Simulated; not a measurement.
Program: an electronic-structure code. Geometries: PBE0-D4/def2-TZVP. ΔE: electronic, gas phase. CCSD(T)/CBS is the MP2 limit (def2-TZVPP, def2-QZVPP) plus CCSD(T) − MP2 in def2-TZVPP, frozen cores. This one scheme is used for every species. DFT in def2-TZVPP. B3LYP here is the variant with VWN-RPA as its local correlation; programs differ in this. Each species was taken in one conformer, which may not be the lowest.

Consider the substitution at a C–S bond: `CCSP` + dimethylamine → `CCN(C)C` + `PS`.

**Question.** Is it downhill or uphill in electronic energy at CCSD(T)/CBS, and by how much? (Best estimate.)

**Answer.** The calculation gave: Uphill: ΔE = +7.3 kJ/mol.

**Question.** What do these levels give: PBE-D4, PBE, B3LYP, MP2/def2-QZVPP, HF/CBS(def2), MP2/CBS(def2)? (Best estimate.)

**Answer.** Computed: PBE-D4 10.5, PBE 12.4, B3LYP 11.3, MP2/def2-QZVPP 8.5, HF/CBS(def2) 10.4, MP2/CBS(def2) 10.2 kJ/mol.

**Question.** What do rigid-rotor, harmonic-oscillator terms from PBE0-D4/def2-TZVP frequencies (298.15 K, 1 bar) make of the CCSD(T)/CBS value? (An estimate is asked.)

**Answer.** The program gave: ΔZPE = -5.1 kJ/mol, ΔH = +0.9 kJ/mol, ΔS = -18 J/(mol·K), ΔG = +6.3 kJ/mol. Modes under 50 cm⁻¹ make the entropy rough.

Largest T1 diagnostic among the species: 0.012.

In def2-TZVPP, CCSD(T) changes the Hartree–Fock value by −7.2 kJ/mol (the triples alone add +0.0 kJ/mol) and MP2 changes it by −4.3 kJ/mol. Leaving LDA and LC-ωPBE aside and taking each functional with its dispersion term where it has one, the values, not all of them listed here, spread over 5.8 kJ/mol, from CAM-B3LYP-D4 to PBE-D4. LDA lies −14.5 kJ/mol from PBE without D4.

Wall-clock times of runs on species here (5 to 16 atoms): PBE-D4/def2-TZVPP single point (4 runs), 0.95 to 9.5 s each on 2 to 4 threads; PBE0-D4/def2-TZVP vibrational analysis (4 runs), 20 s to 3.3 min each on 2 to 4 threads, plus one NVIDIA H100 GPU for one of the runs. The processor was Arm Neoverse V1 (where recorded). Some hosts and some GPUs were shared with other jobs. The program was a development build.
